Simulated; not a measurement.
Input file for `C/C=C\C(F)F`:

```yaml
crystal:
  periodic: [false, false, false]
  atoms:
    - {symbol: C, position_ang: [0.063220, -0.261339, -1.626055]}
    - {symbol: C, position_ang: [0.835011, 0.326614, -0.496405]}
    - {symbol: C, position_ang: [0.492691, 0.400049, 0.784743]}
    - {symbol: C, position_ang: [-0.770321, -0.104544, 1.375171]}
    - {symbol: F, position_ang: [-1.440266, 0.915109, 1.984036]}
    - {symbol: F, position_ang: [-0.497255, -1.019529, 2.348463]}
    - {symbol: H, position_ang: [0.642347, -1.056675, -2.104816]}
    - {symbol: H, position_ang: [-0.117738, 0.496721, -2.394022]}
    - {symbol: H, position_ang: [-0.898818, -0.676812, -1.329415]}
    - {symbol: H, position_ang: [1.800755, 0.745710, -0.769966]}
    - {symbol: H, position_ang: [1.162950, 0.861551, 1.503564]}
    - {symbol: H, position_ang: [-1.454476, -0.571957, 0.664103]}
basis:
  gaussian: {orbitals: def2-TZVPP}
correlation: {method: ccsd_t}
```

```sh
$ dft run in.yaml --threads 4 --pin off --events-out ev --progress --plain
```

Log, shortened:

```
Functional definition: HF
1648 factors; integrals over basis functions are off by at most 1.1e-3 eV
mean field evaluation 1: about -9627.9172 eV, gradient 4.1e1 eV
mean field evaluation 2: about -9628.1787 eV, gradient 4.1e1 eV
mean field evaluation 4: about -9631.9954 eV, gradient 4.6e0 eV
mean field evaluation 8: about -9632.0576 eV, gradient 2.4e-1 eV
mean field -9632.05784320 eV, -353.9715968943 hartree, gradient 2.8e-6 eV, S^2 0.000000; 0 other end points of the search recorded, 0 dependent functions left out
6 core orbitals not correlated: weight in the atoms' cores, before any rotation towards them, 1.000 or more for the frozen orbitals, at most 0.000 for the correlated occupied ones
reference -9632.05784320 eV, -353.9715968943 hartree; 18, 18 occupied and 246, 246 virtual orbitals, 1648 factors
second order -31.43462098 eV of doubles, -0.00000000 eV of singles
cycle   1  -31.56319060 eV  change   -1.3e-1 eV  update   1.1e-1
cycle   2  -32.24902375 eV  change   -6.9e-1 eV  update   3.3e-2
cycle   3  -32.41017447 eV  change   -1.6e-1 eV  update   1.7e-2
cycle   4  -32.39898496 eV  change    1.1e-2 eV  update   4.1e-3
cycle   5  -32.39679418 eV  change    2.2e-3 eV  update   2.0e-3
cycle   6  -32.39848323 eV  change   -1.7e-3 eV  update   5.8e-4
cycle   7  -32.39846917 eV  change    1.4e-5 eV  update   2.4e-4
cycle   8  -32.39831248 eV  change    1.6e-4 eV  update   8.1e-5
cycle   9  -32.39832965 eV  change   -1.7e-5 eV  update   3.1e-5
perturbative correction -1.20985031 eV, -0.0444611789 hartree
Total energy: -9665.66602317 eV, -355.2066747276 hartree
```

It took 5.6 min on 4 threads of a server CPU on a shared host, with 7.8 GiB of host memory at the peak.

MP2 recovers 93.5 % of the CCSD(T) correlation energy and the triples give 3.6 %; T1 = 0.0114.
